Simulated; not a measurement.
**Worked example: C5H12 + NaCl → C4H9Cl + CH3Na**

Species: C5H12 (isopentane) `CCC(C)C`, singlet; NaCl, singlet; C4H9Cl (2-chlorobutane) `CCC(C)Cl`, singlet; CH3Na `[CH3][Na]`, singlet. The partners trade CH3 for Cl: C–CH3 and Na–Cl bonds give way to C–Cl and Na–CH3.

Shapes, held fixed at every level: PBE0-D4/def2-TZVP. Flexible molecules stand in one conformer, not always the lowest. Programs: an electronic-structure code. Electronic energies: no zero-point or thermal term.

At CCSD(T)/def2-TZVPP; 1 Eh = 2625.50 kJ/mol:

```
species  energy (Eh)
  C5H12  -197.397901
   NaCl  -621.834366
 C4H9Cl  -617.289604
  CH3Na  -201.835698
```

Q: Work out ΔE of the reaction at this level.

A: 
1. Products less reactants: (-617.289604) + (-201.835698) − [(-197.397901) + (-621.834366)] = 0.106965 Eh = +280.8 kJ/mol.

Other levels give +271.0 (B3LYP-D4/def2-TZVPP) to +301.8 kJ/mol (MP2/def2-SVP). No measured value is set beside it here. Outer-core shells of Na are correlated, in sets that cover them unevenly. The median of the other levels is +290.4 kJ/mol.

Timing: 31 timed runs behind this (inputs of 2 to 17 atoms) took 0.15 s to 4.3 min of wall time each (median 4.3 s), on 2 to 4 threads of AMD EPYC 7R13 or Arm Neoverse V2 (where recorded), plus one NVIDIA H100 GPU for 7 of the runs. Some hosts and some GPUs were shared, so the times are rough. The program was a development build.
